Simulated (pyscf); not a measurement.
HO–Hf(Cl)(Cl)–Cl (SMILES [OH][Hf]([Cl])([Cl])[Cl]) + NH₃ (SMILES N) → H₂O (SMILES O) + H₂N–Hf(Cl)(Cl)–Cl (SMILES [NH2][Hf]([Cl])([Cl])[Cl]), a four-centre exchange (singlet surface; Hf–O, H–N broken, H–O, Hf–N formed). Single points on ωB97X-D3(BJ)/def2-SVP structures (PySCF, gas phase). Energies in kJ/mol from the separated reactants.

Small-basis levels: PySCF, no dispersion term, spherical d functions. GFN2-xTB: tblite. Cost: rough CPU time at the saddle relative to B3LYP/6-31G*+LANL2DZ, from one job on a shared machine.

```csv
level,barrier,reaction energy,cost
HF/6-31G*+LANL2DZ,67.6,+78.0,0.2
SVWN5/6-31G*+LANL2DZ,-44.6,+78.1,1
BP86/6-31G*+LANL2DZ,19.1,+78.4,2
PBE/6-31G*+LANL2DZ,11.0,+78.1,2
B3LYP/6-31G*+LANL2DZ,32.9,+81.3,1
M06-2X/6-31G*+LANL2DZ,0.7,+67.7,2
GFN2-xTB,-43.0,+40.9,–
ωB97M-D3(BJ)/def2-TZVP,38.5,+71.8,–
```

Against the last row the barrier runs from -83.0 (SVWN5/6-31G*+LANL2DZ) to +29.1 kJ/mol (HF/6-31G*+LANL2DZ). ωB97M-D3(BJ)/def2-TZVP has limits of its own. On the reactant side the descent ends in an adduct with a Hf–N contact (not fully relaxed), 109.9 kJ/mol under the separated species and 136.6 kJ/mol under the saddle at ωB97X-D3(BJ)/def2-TZVP. On the product side the descent ends in an adduct with a Hf–O contact, 88.4 kJ/mol under the separated species and 46.4 kJ/mol under the saddle at ωB97X-D3(BJ)/def2-TZVP. At ωB97M-D3(BJ) the saddle lies under the separated products, which points to a path from their complex (located at ωB97X-D3(BJ) alone), and parting the products costs more than the saddle. What is counted as formed (Hf–N) is already present as a longer contact in the reactant adduct; forming that adduct is a step of its own. What is counted as broken (Hf–O) persists as a longer contact in the product adduct; parting that adduct is a step of its own. At ωB97X-D3(BJ) the barrier from the zero used here is 26.7 kJ/mol. This is the saddle that the search found; another between the same sides may lie lower. Elements past Kr carry the def2 core potentials, without spin-orbit coupling.
